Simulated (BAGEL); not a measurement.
**singlet SiH2OF+: a chain of runs**

We compute a single-point energy (HF/6-31G), then a single-point energy (CASSCF(2,2)/6-31G) of singlet SiH2OF+. 

The results are computed with BAGEL 1.2.2.

6 further runs of the same task are left out: 6 set aside as unsound or not needed.

## (1) The molecule

SiH2OF+: 5 atoms, total charge +1, spin state singlet. SMILES of the parent species: `O[SiH]F`. The coordinates come from a PBE0-D4/def2-TZVP relaxation. This is one conformer, not always the lowest. That shape belongs to the parent species and isn't relaxed for this state.

Bond lengths: O1–Si2 1.636 Å, Si2–F3 1.603 Å, O1–H4 0.959 Å, Si2–H5 1.490 Å. Angles: O1–Si2–F3 110.5°, O1–Si2–H5 105.3°, F3–Si2–H5 107.6°, Si2–O1–H4 119.2°.

## (2) A single-point energy at HF/6-31G (density fitting with svp-jkfit) (run 1)

File input.json:

```json
{ "bagel" : [

{
  "title" : "molecule",
  "basis" : "6-31g",
  "df_basis" : "svp-jkfit",
  "angstrom" : "true",
  "geometry" : [
    { "atom" : "O", "xyz" : [      -0.615200,      -0.884600,      -0.276300 ] },
    { "atom" : "Si", "xyz" : [       0.283900,       0.245700,       0.493100 ] },
    { "atom" : "F", "xyz" : [       0.207000,       1.646500,      -0.283100 ] },
    { "atom" : "H", "xyz" : [      -1.564500,      -0.765100,      -0.338000 ] },
    { "atom" : "H", "xyz" : [       1.688800,      -0.242600,       0.404400 ] }
  ]
},

{ "title" : "hf", "charge" : 1 },

{ "title" : "print", "file" : "orbitals.molden", "orbitals" : "true" }

]}
```

Command:

```bash
BAGEL_NUM_THREADS=1 BAGEL input.json > input.out
```

Standard output:

```text
* using 1 threads per process

  ===============================================================
  ===============================================================

  *** Geometry ***

  { "atom" : "O", "xyz" : [     -1.162560,     -1.671652,     -0.522131 ] },
  { "atom" : "Si", "xyz" : [      0.536493,      0.464306,      0.931824 ] },
  { "atom" : "F", "xyz" : [      0.391173,      3.111434,     -0.534981 ] },
  { "atom" : "H", "xyz" : [     -2.956477,     -1.445829,     -0.638727 ] },
  { "atom" : "H", "xyz" : [      3.191369,     -0.458448,      0.764205 ] },

  Number of auxiliary basis functions:      318

  Since a DF basis is specified, we compute 2- and 3-index integrals:
    o Being stored without compression. Storage requirement is 0.003 GB

  Number of basis functions:       35
  Number of electrons      :       33

    * METHOD: MOLECULE                             0.07

  *** RHF ***

  === Nuclear Repulsion ===
   110.1367669093

      * DIIS with orbital gradients will be used.

  === RHF iteration (6-31g) ===
      0       -463.73268079          0.04516183           0.01
      1       -463.86158590          0.03623623           0.01
      2       -463.98163820          0.00212830           0.01
      3       -463.98259038          0.00128537           0.01
      4       -463.98280681          0.00032628           0.01
      5       -463.98284900          0.00008456           0.01
      6       -463.98285189          0.00002187           0.01
      7       -463.98285208          0.00000623           0.01
      8       -463.98285210          0.00000200           0.01
      9       -463.98285210          0.00000082           0.01
     10       -463.98285210          0.00000034           0.01
     11       -463.98285210          0.00000015           0.01
     12       -463.98285210          0.00000007           0.01
     13       -463.98285210          0.00000002           0.01
     14       -463.98285210          0.00000001           0.01
    * SCF iteration converged.

    * Permanent dipole moment:
           (    0.230890,     0.455943,    -1.812211) a.u.

    * METHOD: HF                                   0.19

    * METHOD: PRINT                                0.00

  ===============================================================
```

Run time: 0.42 s. Hardware: 1 thread of Arm Neoverse V1, shared host.

## (3) The energy at CASSCF(2,2)/6-31G (density fitting with svp-jkfit, 2 states averaged) (run 2)

File input.json:

```json
{ "bagel" : [

{
  "title" : "molecule",
  "basis" : "6-31g",
  "df_basis" : "svp-jkfit",
  "angstrom" : true,
  "geometry" : [
    { "atom" : "O", "xyz" : [   -0.615200,   -0.884600,   -0.276300 ] },
    { "atom" : "Si", "xyz" : [    0.283900,    0.245700,    0.493100 ] },
    { "atom" : "F", "xyz" : [    0.207000,    1.646500,   -0.283100 ] },
    { "atom" : "H", "xyz" : [   -1.564500,   -0.765100,   -0.338000 ] },
    { "atom" : "H", "xyz" : [    1.688800,   -0.242600,    0.404400 ] }
  ]
},
{ "title" : "hf", "charge" : 1 },
{ "title" : "casscf", "nstate" : 2, "nact" : 2, "nclosed" : 15, "charge" : 1, "active" : [9, 21], "maxiter" : 200, "natocc" : true },
{ "title" : "print", "file" : "orbitals.molden", "orbitals" : true }

]}
```

Command:

```bash
BAGEL_NUM_THREADS=1 BAGEL input.json > input.out
```

Standard output:

```text
* using 1 threads per process

  ===============================================================
  ===============================================================

  *** Geometry ***

  { "atom" : "O", "xyz" : [     -1.162560,     -1.671652,     -0.522131 ] },
  { "atom" : "Si", "xyz" : [      0.536493,      0.464306,      0.931824 ] },
  { "atom" : "F", "xyz" : [      0.391173,      3.111434,     -0.534981 ] },
  { "atom" : "H", "xyz" : [     -2.956477,     -1.445829,     -0.638727 ] },
  { "atom" : "H", "xyz" : [      3.191369,     -0.458448,      0.764205 ] },

  Number of auxiliary basis functions:      318

  Since a DF basis is specified, we compute 2- and 3-index integrals:
    o Being stored without compression. Storage requirement is 0.003 GB

  Number of basis functions:       35
  Number of electrons      :       33

    * METHOD: MOLECULE                             0.07

  *** RHF ***

  === Nuclear Repulsion ===
   110.1367669093

      * DIIS with orbital gradients will be used.

  === RHF iteration (6-31g) ===
      0       -463.73268079          0.04516183           0.01
      1       -463.86158590          0.03623623           0.01
      2       -463.98163820          0.00212830           0.01
[... 11 lines of this table left out ...]
     14       -463.98285210          0.00000001           0.01
    * SCF iteration converged.

    * Permanent dipole moment:
           (    0.230890,     0.455943,    -1.812211) a.u.

    * METHOD: HF                                   0.19

  ---------------------------
      CASSCF calculation
  ---------------------------

    ==== Active orbitals : =====
         Orbital 9
         Orbital 21
    ============================

    * nstate   :      2
    * nclosed  :     15
    * nact     :      2
    * nvirt    :     18
  === CASSCF iteration (6-31g) ===

    * Using the second-order algorithm

      0  0      -463.98292583     3.16e-02      0.01
      0  1      -462.56992778     0.00e+00      0.01

[... 52 lines of this table left out ...]
     18  1      -463.84045082     0.00e+00      0.04

    * Second-order optimization converged. *

     guess   0:   closed 1.                   open ..
     guess   1:   closed ..                   open 11

  === FCI iteration ===

      0  0      -463.95945096     2.66e-03      0.00
      0  1      -463.84045001     3.61e-04      0.00

      1  0 *    -463.95948842     2.23e-16      0.00
      1  1 *    -463.84045082     3.33e-16      0.00

     * ci vector, state   0, <S^2> = 0.0000
       2.     0.9872908386
       ab    -0.1122660366
       ba    -0.1122660366

     * ci vector, state   1, <S^2> = 0.0000
       ab    -0.6981377636
       ba    -0.6981377636
       2.    -0.1587641225

    * METHOD: CASSCF                               0.92

    * METHOD: PRINT                                0.00

  ===============================================================
```

Run time: 1.4 s. Hardware: 1 thread of Arm Neoverse V1, shared host.

## (4) Results

| quantity | value |
| --- | --- |
| run 1, HF/6-31G: total energy | -463.98285 Eh |
| run 1, HF/6-31G: HOMO energy | -21.66 eV |
| run 1, HF/6-31G: LUMO energy | -8.48 eV |
| run 1, HF/6-31G: HOMO–LUMO gap | 13.18 eV |
| run 2, CASSCF(2,2)/6-31G: energy of the lowest of 2 roots | -463.95949 Eh |
| run 2, CASSCF(2,2)/6-31G: lowest excitation energy within this active space | 3.24 eV |

What this shows: The orbitals (run 2, CASSCF(2,2)/6-31G) are averaged over several states, so each root lies above its own optimum (it can stand above Hartree-Fock), and forces and dipoles share that bias.
